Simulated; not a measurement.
Job for the program: R-CCSD(T)/def2-SVPD on H2S (SMILES S) with ghost functions, monomers drawn apart or pushed together.

Input:
```yaml
crystal:
  periodic: [false, false, false]
  atoms:
    - {symbol: S, position_ang: [0.59242906, 0.25363794, -0.78131233]}
    - {symbol: H, position_ang: [-0.37094659, 1.06903175, -0.32430636]}
    - {symbol: H, position_ang: [-0.25053208, -0.78790158, -0.86331370]}
basis:
  gaussian:
    orbitals: def2-SVPD
    ghost_atoms:
      - {symbol: As, position_ang: [-0.22124848, -0.25356647, 2.47948772]}
      - {symbol: H, position_ang: [0.33383096, -1.60568395, 2.05079979]}
      - {symbol: H, position_ang: [-0.24428553, -0.66129952, 3.95163217]}
      - {symbol: H, position_ang: [1.17163898, 0.34884286, 2.60047045]}
magnetization: {spin_polarized: false}
correlation: {method: ccsd_t, electrons: outside_noble_gas}
scf: {lower_state_search: off}
```

Program output:

```
WARN dft: RAYON_NUM_THREADS=1 ignored (pool sized by the plan → 1); use --threads N
Functional definition: HF
these checks for a lower state are left out or cut short: stability, starts, cluster_reference, orbital_swaps, neighbouring_geometries, increment
integrals: 0.12 GiB planned
865 factors; integrals over basis functions are off by at most 9.1e-4 eV
mean field: 0.18 GiB planned
mean field evaluation 1: about -10845.2257 eV, gradient 1.1e1 eV
mean field evaluation 2: about -10845.2262 eV, gradient 1.1e1 eV
mean field evaluation 4: about -10845.7673 eV, gradient 1.1e0 eV
mean field evaluation 8: about -10845.7774 eV, gradient 4.0e-4 eV
mean field -10845.77735127 eV, -398.5749661273 hartree, gradient 1.7e-6 eV, S^2 0.000000; 0 other end points of the search recorded, 0 dependent functions left out
5 core orbitals not correlated
reference -10845.77735127 eV, -398.5749661273 hartree; 4, 4 occupied and 96, 96 virtual orbitals, 865 factors
second order -4.21704313 eV of doubles, -0.00000000 eV of singles
coupled cluster: 0.39 GiB planned
cycle   1  -4.67776972 eV  change   -4.6e-1 eV  update   4.7e-2
cycle   2  -4.82545899 eV  change   -1.5e-1 eV  update   1.5e-2
cycle   3  -4.83510594 eV  change   -9.6e-3 eV  update   3.6e-3
cycle   4  -4.83474846 eV  change    3.6e-4 eV  update   1.0e-3
cycle   5  -4.83439698 eV  change    3.5e-4 eV  update   3.0e-4
cycle   6  -4.83432872 eV  change    6.8e-5 eV  update   1.0e-4
cycle   7  -4.83432610 eV  change    2.6e-6 eV  update   3.6e-5
cycle   8  -4.83432948 eV  change   -3.4e-6 eV  update   1.2e-5
cycle   9  -4.83432807 eV  change    1.4e-6 eV  update   3.9e-6
perturbative correction -0.13199418 eV, -0.0048506965 hartree
Total energy: -10850.74367352 eV, -398.7574751036 hartree
Checks for a lower state left out: stability, starts, cluster_reference, orbital_swaps, neighbouring_geometries, increment
```

Self-consistency was reached.

Cost: very roughly 4 core-seconds.
